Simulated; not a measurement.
# triplet AlH5O at 4 levels

Wanted: a comparison of 4 runs (U-wB97X/STO-3G, UB3LYP/STO-3G, UBHLYP/STO-3G, RPA@PBE/STO-3G) of triplet AlH5O. 

The results are computed with an electronic-structure code.

## (1) Starting point

The species is AlH5O (7 atoms), meant as a triplet with charge 0. SMILES of the parent species: `[H][Al]([H])([H])<-[OH2]`. The shape comes from GFN2-xTB, which is rough for such elements, and wasn't checked as a minimum. That shape belongs to the parent species and isn't relaxed for this state.

Bond lengths: Al1–O2 1.891 Å, O2–H3 0.965 Å, O2–H4 0.964 Å, Al1–H5 1.572 Å, Al1–H6 1.570 Å, Al1–H7 1.574 Å. Angles: Al1–O2–H3 124.8°, Al1–O2–H4 123.3°, O2–Al1–H5 95.5°, O2–Al1–H6 100.8°, O2–Al1–H7 95.1°, H3–O2–H4 111.4°, H5–Al1–H6 117.6°, H5–Al1–H7 120.1°, H6–Al1–H7 117.8°.

## (2) The energy at U-wB97X/STO-3G (run 1)

The input, input.yaml:

```yaml
crystal:
  periodic: [false, false, false]
  atoms:
    - {symbol: Al, position_ang: [0.038170, -0.063310, -0.878000]}
    - {symbol: O, position_ang: [-0.024940, 0.038110, 1.009060]}
    - {symbol: H, position_ang: [-0.734700, -0.319470, 1.555830]}
    - {symbol: H, position_ang: [0.587960, 0.568180, 1.531290]}
    - {symbol: H, position_ang: [1.607200, -0.040110, -0.978390]}
    - {symbol: H, position_ang: [-0.735740, 1.245780, -1.269530]}
    - {symbol: H, position_ang: [-0.737950, -1.429180, -0.970260]}
basis:
  gaussian: {orbitals: STO-3G}
magnetization: {spin_polarized: true, initial_magnetization: 2}
hamiltonian: {xc: {name: wB97X}}
accuracy: high
```

On the command line:

```bash
$ dft run input.yaml --threads 1 --pin off --max-ram 2610MiB --events-out events.jsonl --progress --plain --runs-dir runs
```

Output:

```text
Warning: RAYON_NUM_THREADS=1 ignored (pool sized by the plan → 1); use --threads N
Functional definition: wB97X
  name "wB97X"
  parameter omega = 0.3/bohr
  parameter cx = 0.157706
  parameter cx1 = 0.726479
  parameter cx2 = 1.04760
  parameter cx3 = -5.70635
  parameter cx4 = 13.2794
  parameter css1 = -4.33879
  parameter css2 = 18.2308
  parameter css3 = -31.7430
  parameter css4 = 17.2901
  parameter cos1 = 2.37031
  parameter cos2 = -11.3995
  parameter cos3 = 6.58405
  parameter cos4 = -3.78132
  exchange = spin_sum(e_x_unif_sr(omega)*poly(b97_u_x, 1 - cx, cx1, cx2, cx3, cx4)) + cx*exact_x_sr(omega)
      + exact_x_lr(omega)
  correlation = spin_sum(e_c_pw_same_spin*poly(b97_u_same, 1, css1, css2, css3, css4))
      + integral(e_c_pw_opposite_spin*poly(b97_u_opposite, 1, cos1, cos2, cos3, cos4))
336 factors; integrals over basis functions are off by at most 4.7e-9 eV
154 factors; integrals over basis functions are off by at most 1.2e-9 eV
mean field evaluation 1: about -8603.1574 eV, gradient 1.0e1 eV
mean field evaluation 2: about -8604.5428 eV, gradient 7.6e0 eV
mean field evaluation 4: about -8605.2377 eV, gradient 1.7e0 eV
mean field evaluation 8: about -8605.5559 eV, gradient 2.2e-1 eV
mean field evaluation 16: about -8605.5586 eV, gradient 1.3e-3 eV
mean field evaluation 32: about -8604.7464 eV, gradient 6.4e0 eV
mean field -8605.55863861 eV, -316.2484469119 hartree, gradient 5.4e-8 eV, S^2 2.005646; 4 other end points of the search recorded, 0 dependent functions left out
reference -8605.55863704 eV, -316.2484468540 hartree; 14, 12 occupied and 5, 7 virtual orbitals, 336 factors
Total energy: -8605.55863704 eV, -316.2484468540 hartree
```

Run time: 12 s. Hardware: 1 thread of Arm Neoverse V2, shared host; peak memory 0.46 GiB.

## (3) A single-point energy at UB3LYP/STO-3G (run 2)

The input, molecule.yaml:

```yaml
basis:
  gaussian:
    orbitals: STO-3G
crystal:
  periodic: [false, false, false]
  atoms:
    - {symbol: Al, position_ang: [0.038170, -0.063310, -0.878000]}
    - {symbol: O, position_ang: [-0.024940, 0.038110, 1.009060]}
    - {symbol: H, position_ang: [-0.734700, -0.319470, 1.555830]}
    - {symbol: H, position_ang: [0.587960, 0.568180, 1.531290]}
    - {symbol: H, position_ang: [1.607200, -0.040110, -0.978390]}
    - {symbol: H, position_ang: [-0.735740, 1.245780, -1.269530]}
    - {symbol: H, position_ang: [-0.737950, -1.429180, -0.970260]}
magnetization:
  spin_polarized: true
  initial_magnetization: 2
hamiltonian:
  xc: {name: B3LYP}
accuracy: high
```

On the command line:

```bash
$ dft run molecule.yaml --threads 1 --pin off --max-ram 2610MiB --events-out events.jsonl --progress --plain --runs-dir runs
```

Output:

```text
Warning: RAYON_NUM_THREADS=1 ignored (pool sized by the plan → 1); use --threads N
Functional definition: B3LYP
  name "B3LYP"
  parameter a0 = 0.2
  parameter ax = 0.72
  parameter ac = 0.81
  exchange = (1 - a0 - ax)*slater_x + ax*b88_x + a0*exact_x
  correlation = (1 - ac)*vwn_rpa_c + ac*lyp_c
336 factors; integrals over basis functions are off by at most 4.7e-9 eV
mean field evaluation 1: about -8606.1044 eV, gradient 1.1e1 eV
mean field evaluation 2: about -8605.9862 eV, gradient 1.2e1 eV
mean field evaluation 4: about -8607.1868 eV, gradient 1.3e0 eV
mean field evaluation 8: about -8607.2019 eV, gradient 2.5e-1 eV
mean field evaluation 16: about -8607.2025 eV, gradient 2.2e-4 eV
mean field evaluation 32: about -8607.0055 eV, gradient 2.6e0 eV
mean field -8607.20253134 eV, -316.3088588552 hartree, gradient 2.7e-8 eV, S^2 2.004591; 3 other end points of the search recorded, 0 dependent functions left out
reference -8607.20255934 eV, -316.3088598842 hartree; 14, 12 occupied and 5, 7 virtual orbitals, 336 factors
Total energy: -8607.20255934 eV, -316.3088598842 hartree
```

Wall time 2.5 s (1 thread of Arm Neoverse V2, shared host); peak memory 0.14 GiB.

Run 3 isn't shown in full; the table further down has it.

## (4) A single-point energy at RPA@PBE/STO-3G (run 4)

The input, input.yaml:

```yaml
crystal:
  periodic: [false, false, false]
  atoms:
    - symbol: Al
      position_ang: [0.038170, -0.063310, -0.878000]
    - symbol: O
      position_ang: [-0.024940, 0.038110, 1.009060]
    - symbol: H
      position_ang: [-0.734700, -0.319470, 1.555830]
    - symbol: H
      position_ang: [0.587960, 0.568180, 1.531290]
    - symbol: H
      position_ang: [1.607200, -0.040110, -0.978390]
    - symbol: H
      position_ang: [-0.735740, 1.245780, -1.269530]
    - symbol: H
      position_ang: [-0.737950, -1.429180, -0.970260]
basis:
  gaussian: {orbitals: STO-3G}
accuracy: high
correlation: {method: rpa, frozen_orbitals: {Al: 5, H: 0, O: 1}}
hamiltonian: {xc: pbe}
magnetization: {spin_polarized: true, initial_magnetization: 2}
```

On the command line:

```bash
$ dft run input.yaml --threads 1 --pin off --max-ram 2610MiB --events-out events.jsonl --progress --plain --runs-dir runs
```

Output, shortened:

```text
Warning: RAYON_NUM_THREADS=1 ignored (pool sized by the plan → 1); use --threads N
Functional definition: PBE
  name "PBE"
[...]
336 factors; integrals over basis functions are off by at most 4.7e-9 eV
[...]
mean field -8600.86579269 eV, -316.0759880050 hartree, gradient 5.9e-8 eV, S^2 2.001757; 7 other end points of the search recorded, 0 dependent functions left out
6 core orbitals not correlated: weight in the atoms' cores, before any rotation towards them, 0.999 or more for the frozen orbitals, at most 0.000 for the correlated occupied ones
reference -8578.95964247 eV, -315.2709518332 hartree; 8, 6 occupied and 5, 7 virtual orbitals, 336 factors
Total energy: -8586.48318477 eV, -315.5474369129 hartree
```

It took 3.9 s on 1 thread of Arm Neoverse V2, shared host; peak memory 0.14 GiB.

## (5) The series

| run | level | frozen core orbitals | energy (Eh) | ⟨S²⟩ | wall time |
| --- | --- | --- | --- | --- | --- |
| 1 | U-wB97X/STO-3G | – | -316.248447 | 2.006 | 12 s |
| 2 | UB3LYP/STO-3G | – | -316.308860 | 2.005 | 2.5 s |
| 3 | UBHLYP/STO-3G | – | -316.232982 | 2.010 | 2.6 s |
| 4 | RPA@PBE/STO-3G | 6 | -315.547437 | 2.002 | 3.9 s |

## (6) Results

| quantity | value |
| --- | --- |
| run 4: total energy | -315.54744 Eh |
| run 4: RPA correlation energy (valence) | -276.5 mEh |
| run 4: ⟨S²⟩ of the reference determinant | 2.002 |

Totals of different functionals can't be ranked against each other. In runs 1, 2, 3, 4 the basis is minimal, so dipoles, gaps and forces are rough. All runs together took 21 s, the longest 12 s.
